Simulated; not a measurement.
## How far each method lies from RCCSDT(Q) for C2H4O2, singlet

Geometry: MP2(full)/6-31G*, from the G2/97 set.

```xyz
8

C     0.0348    0.1030    0.0000
O     0.2012    1.3085    0.0000
O    -1.2017   -0.4666    0.0000
H    -1.8329    0.2820    0.0000
C     1.1086   -0.9443    0.0000
H     2.0830   -0.4597    0.0000
H     1.0034   -1.5799    0.8817
H     1.0034   -1.5799   -0.8817
```

Basis cc-pVDZ. Correlated methods freeze the noble-gas cores, which leaves 24 electrons in 72 orbitals. R marks a restricted (for open shells ROHF) determinant. Active spaces: frontier = (8e, 8o) about the gap.

Full CI isn't at hand for all of this; RCCSDT(Q) serves as the reference, and is uncertain by about the last step of the cluster series.

* UHF ⟨S²⟩: 0.000
* T1 diagnostic (RCCSD): 0.0154
* largest doubles amplitude (RCCSD): 0.070

```json
{"level": "RMP2", "E − E(RHF) (eV)": "-17.4481"}
{"level": "RCCSD", "E − E(RHF) (eV)": "-18.1367"}
{"level": "RCCSD(T)", "E − E(RHF) (eV)": "-18.6834"}
```

Q: Estimate how far RCCSDT(Q) in cc-pVDZ lies from RCCSD(T). The table doesn't fix it; the size of (T) and the diagnostics are the guide.

A: RCCSDT(Q) in cc-pVDZ lies 1.61 kcal/mol below RCCSD(T), which is 13 % of the (T) step (-12.61 kcal/mol). The diagnostics are small and the rest is a small part of (T), but (T) is large here. The miss exceeds 1 kcal/mol.

The other levels:

| level | E − E(RCCSDT(Q)) (kcal/mol) | share of correlation (%) | wall time |
| --- | --- | --- | --- |
| CISD | 70.85 | 83.62 | 23 s |
| BCCD(T) | 1.49 | 99.65 | 2.9 s |
| RCCSDT | 1.23 | 99.72 | – |

The correlation energy at RCCSDT(Q), counted from RHF, is -18.753 eV. That run took 16 s on 2 threads of AMD EPYC 7R13 with a shared H100 80 GB, shared host.

Run but not shown, since their state or frozen core can't be matched to the reference's or they repeat it: CASSCF (frontier space), MRCISD (frontier space), MRCISD+Q (frontier space).

Times hold each run's SCF and search for its determinant on a shared host, so for small cases they say little of a method's own cost; they ran on 1 thread of AMD EPYC 7R13.

Atomization energy (electronic, same basis, no zero-point term; atoms at the same level, unrestricted beside the R rows where the molecule is a closed shell, with restricted open-shell steps beyond CCSDT(Q)) at RCCSDT(Q): 3100.4 kJ/mol. Errors of other levels:

```tsv
level	error (kJ/mol)
RHF	-800.6
RMP2	75.7
CISD	-272.4
RCCSD	-48.0
RCCSD(T)	-4.1
BCCD(T)	-3.1
RCCSDT	-4.7
```

This basis is far from its limit, so the value isn't to be set against a measured one. Truncated CI isn't size-consistent, which counts against it in atomization.
